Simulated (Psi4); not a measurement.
# SiH2Cl (chlorosilyl radical): UPBE/cc-pVTZ

Aim: the vertical ionisation energy of SiH2Cl (chlorosilyl radical) at UPBE/cc-pVTZ, from 2 runs. 

Program for the calculation: Psi4 1.11.

1 further run of the same task is left out (set aside as unsound or not needed).

**1. The molecule**

The species is SiH2Cl (4 atoms), meant as a doublet with charge 0. SMILES: `[SiH2]Cl`. The shape is that of a GFN2-xTB optimisation.

Bond lengths: Si1–Cl2 2.022 Å, Si1–H3 1.451 Å, Si1–H4 1.451 Å. Angles: Cl2–Si1–H3 110.3°, Cl2–Si1–H4 110.2°, H3–Si1–H4 114.9°.

**2. Energy and gradient at UPBE/cc-pVTZ**

File input.inp:

```
memory 1.6 GB

molecule system {
  0 2
  Si
  Cl 1 2.022199
  H 1 1.451404 2 110.31601
  H 1 1.451443 3 114.90425 2 125.23636
  symmetry c1
}

set {
  basis                cc-pVTZ
  reference            uks
  puream               true
  e_convergence        1e-09
  d_convergence        1e-08
  scf_type             pk
  dft_radial_points    99
  dft_spherical_points 590
  maxiter              200
}

energy_value, wavefunction = gradient('pbe', return_wfn=True)
oeprop(wavefunction, 'QUADRUPOLE', 'DIPOLE', 'MAYER_INDICES')
```

Started as:

```sh
psi4 -i input.inp -o input.out -n 1
```

input.out:

```text
[...]
  Running in c1 symmetry.
[...]
  Nuclear repulsion =   78.978704108725836
[...]
  Multiplicity = 2
[...]
  Nalpha       = 17
  Nbeta        = 16
[...]
    Number of basis functions: 96
[...]
   @UKS iter   1:  -750.49779090847039   -9.86660e-02   3.98084e-03 DIIS/ADIIS
[...]
   @UKS iter  11:  -750.56991079319675   -1.86446e-11   9.28752e-09 DIIS
[...]
   @S^2 Observed:                7.521100827E-01
[...]
    Orbital Energies [Eh]
    ---------------------
    Alpha Occupied:
       1A   -100.705601     2A    -65.464673     3A     -9.191136
       4A     -7.013236     5A     -7.008052     6A     -7.006839
       7A     -5.092340     8A     -3.506027     9A     -3.503818
      10A     -3.500247    11A     -0.769188    12A     -0.495204
      13A     -0.364791    14A     -0.356493    15A     -0.320013
      16A     -0.289989    17A     -0.187906
    Alpha Virtual:
      18A     -0.034113    19A      0.008596    20A      0.022607
      21A      0.106345    22A      0.141059    23A      0.145706
      24A      0.160077    25A      0.166049    26A      0.194144
[...]
  @UKS Final Energy:  -750.56991079319675
   => Energetics <=
    Nuclear Repulsion Energy =             78.9787041087258359
    One-Electron Energy =               -1194.7336677322375635
    Two-Electron Energy =                 414.7236591898869165
    DFT Exchange-Correlation Energy =     -49.5386063595719506
    Empirical Dispersion Energy =           0.0000000000000000
    VV10 Nonlocal Energy =                  0.0000000000000000
    Total Energy =                       -750.5699107931967546
[...]
  -Total Gradient:
     Atom            X                  Y                   Z
    ------   -----------------  -----------------  -----------------
       1       -0.018436099184     0.009137261073     0.008989739735
       2        0.001318912597    -0.000725935933    -0.019918258926
       3        0.002825520799    -0.015958515984     0.005434858090
       4        0.014292028152     0.007547016894     0.005492568126
[...]
 Multipole Moments:
 ------------------------------------------------------------------------------------
     Multipole            Electronic (a.u.)      Nuclear  (a.u.)        Total (a.u.)
 ------------------------------------------------------------------------------------
 L = 1.  Multiply by 2.5417464519 to convert [e a0] to [Debye]
 Dipole X            :          0.9164627           -0.9916636           -0.0752008
 Dipole Y            :         -0.4460000            0.4834579            0.0374580
 Dipole Z            :          3.4993657           -3.8453341           -0.3459684
 Magnitude           :                                                    0.3560230
 L = 2.  Multiply by 1.3450342976 to convert [e a0^2] to [Debye ang]
 Quadrupole XX       :        -24.4204070            4.0335744          -20.3868326
 Quadrupole XY       :         -3.1023092            3.2600373            0.1577282
[...]
```

Run time: 64 s. Hardware: 1 thread of Intel Xeon Platinum 8259CL at 2.50GHz (Skylake/Cascade Lake), shared host; peak memory 0.86 GiB.

**3. The singlet cation**

File clh2si.py:

```python
import psi4

psi4.set_memory(1600000000)
psi4.set_num_threads(1)
psi4.core.set_output_file('output.dat', False)

geom = psi4.geometry("""
1 1
Si
Cl 1 2.022199
H 1 1.451404 2 110.31601
H 1 1.451443 3 114.90425 2 125.23636
symmetry c1
no_reorient
no_com
""")

options = {'puream': True, 'e_convergence': 1e-09, 'd_convergence': 1e-08, 'scf_type': 'pk', 'dft_radial_points': 99, 'dft_spherical_points': 590}
psi4.set_options(options)

result, w = psi4.gradient('pbe/cc-pVTZ', return_wfn=True)
psi4.oeprop(w, 'DIPOLE', 'LOWDIN_CHARGES', 'MAYER_INDICES', title='PBE')
print('gradient / Eh bohr^-1')
print(result.np.round(6))
print(f'energy = {w.energy():.10f} Eh')
for k, v in sorted(psi4.core.scalar_variables().items()):
    print(f'{k:45s} {v:18.10f}')
```

Started as:

```sh
python clh2si.py
```

output.dat:

```text
[...]
  Running in c1 symmetry.
[...]
  Nuclear repulsion =   78.978704108725836
[...]
  Multiplicity = 1
[...]
  Nalpha       = 16
  Nbeta        = 16
[...]
    Number of basis functions: 96
[...]
   @RKS iter   1:  -750.22581007447184    1.73315e-01   2.91859e-03 ADIIS/DIIS
[...]
   @RKS iter  11:  -750.25844200404140   -1.81899e-12   2.93799e-09 DIIS
[...]
    Orbital Energies [Eh]
    ---------------------
    Doubly Occupied:
       1A   -100.967928     2A    -65.777104     3A     -9.449857
       4A     -7.272870     5A     -7.268117     6A     -7.264113
       7A     -5.399153     8A     -3.816806     9A     -3.808652
      10A     -3.804659    11A     -1.015552    12A     -0.750648
      13A     -0.611285    14A     -0.605070    15A     -0.559922
      16A     -0.527948
[...]
  @RKS Final Energy:  -750.25844200404140
   => Energetics <=
    Nuclear Repulsion Energy =             78.9787041087258359
    One-Electron Energy =               -1185.8252155430357107
    Two-Electron Energy =                 405.8179342422323543
    DFT Exchange-Correlation Energy =     -49.2298648119638997
    Empirical Dispersion Energy =           0.0000000000000000
    VV10 Nonlocal Energy =                  0.0000000000000000
    Total Energy =                       -750.2584420040413988
[...]
  -Total Gradient:
     Atom            X                  Y                   Z
    ------   -----------------  -----------------  -----------------
       1        0.029148337879    -0.014141770600    -0.038167580225
       2       -0.010503019524     0.005054769244     0.016163361784
       3       -0.017506820049    -0.012188802421     0.010982729924
       4       -0.001137568527     0.021275350352     0.011020735684
[...]
 Multipole Moments:
 ------------------------------------------------------------------------------------
     Multipole            Electronic (a.u.)      Nuclear  (a.u.)        Total (a.u.)
 ------------------------------------------------------------------------------------
 L = 1.  Multiply by 2.5417464519 to convert [e a0] to [Debye]
 Dipole X            :          1.1425374           -0.9916636            0.1508739
 Dipole Y            :         -0.5566793            0.4834579           -0.0732213
 Dipole Z            :          2.1646848           -3.8453341           -1.6806493
 Magnitude           :                                                    1.6889957
[...]
```

Standard output:

```text
gradient / Eh bohr^-1
[[ 0.029148 -0.014142 -0.038168]
 [-0.010503  0.005055  0.016163]
 [-0.017507 -0.012189  0.010983]
 [-0.001138  0.021275  0.011021]]
energy = -750.2584420040 Eh
CURRENT ENERGY                                   -750.2584420040
CURRENT REFERENCE ENERGY                         -750.2584420040
DD SOLVATION ENERGY                                 0.0000000000
DFT FUNCTIONAL TOTAL ENERGY                      -750.2584420040
DFT TOTAL ENERGY                                 -750.2584420040
DFT VV10 ENERGY                                     0.0000000000
DFT XC ENERGY                                     -49.2298648120
GRID ELECTRONS ALPHA                               15.9999999667
GRID ELECTRONS BETA                                15.9999999667
GRID ELECTRONS TOTAL                               31.9999999333
NUCLEAR REPULSION ENERGY                           78.9787041087
ONE-ELECTRON ENERGY                             -1185.8252155430
PCM POLARIZATION ENERGY                             0.0000000000
PE ENERGY                                           0.0000000000
SCF ITERATION ENERGY                             -750.2584420040
SCF ITERATIONS                                     11.0000000000
SCF TOTAL ENERGY                                 -750.2584420040
TWO-ELECTRON ENERGY                               405.8179342422
XC GRID RADIAL POINTS                              99.0000000000
XC GRID SPHERICAL POINTS                          590.0000000000
XC GRID TOTAL POINTS                           221590.0000000000
```

It took 57 s on 1 thread of Intel Xeon Platinum 8259CL at 2.50GHz (Skylake/Cascade Lake), shared host; peak memory 0.86 GiB.

**4. What came out**

At UPBE/cc-pVTZ:

| quantity | value |
| --- | --- |
| doublet SiH2Cl: total energy | -750.56991 Eh |
| doublet SiH2Cl: dipole moment | 0.90 D |
| doublet SiH2Cl: HOMO energy (highest over α and β) | -5.11 eV |
| doublet SiH2Cl: LUMO energy (lowest over α and β) | -3.41 eV |
| doublet SiH2Cl: ⟨S²⟩ | 0.752 |
| doublet SiH2Cl: largest force on an atom | 1.155 eV/Å |
| singlet cation: total energy | -750.25844 Eh |
| singlet cation: HOMO energy | -14.37 eV |
| singlet cation: LUMO energy | -11.66 eV |
| singlet cation: HOMO–LUMO gap | 2.71 eV |
| singlet cation: largest force on an atom | 2.574 eV/Å |
| vertical ionisation energy (to the singlet cation) | 8.475 eV |

**Reading.** Removing an electron at fixed nuclei costs 8.48 eV (195 kcal/mol). The largest force (doublet SiH2Cl) is 1.15 eV/Å: the shape isn't a stationary point for this species at this level. Only the singlet of the ionised species was computed; a triplet could lie lower.
